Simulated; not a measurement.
Antiferromagnetic (type II) rock-salt MnS was calculated with BLYP (PAW).

Settings: plane-wave cutoff 520 eV, 10×10×10 k mesh, Fermi–Dirac smearing 0.01 eV, spin-polarised with opposed moments, scalar-relativistic PAW data made under PBE.

Response to compression and expansion (c/a barely changes):

Shape and atoms are relaxed at each volume.

```csv
V (Å³/atom),P (GPa),direct gap at Γ (eV),smallest gap on the k mesh (eV)
17.274,3.03,2.354,0.680
17.634,1.44,2.358,0.753
17.994,-0.01,2.361,0.821
18.353,-1.32,2.364,0.885
18.713,-2.52,2.366,0.944
```

The fundamental gap (0.82 eV at the equilibrium volume, with added k points) lies elsewhere than Γ–Γ.

Note: the bulk modulus comes from volumes at which shape and atoms were relaxed.
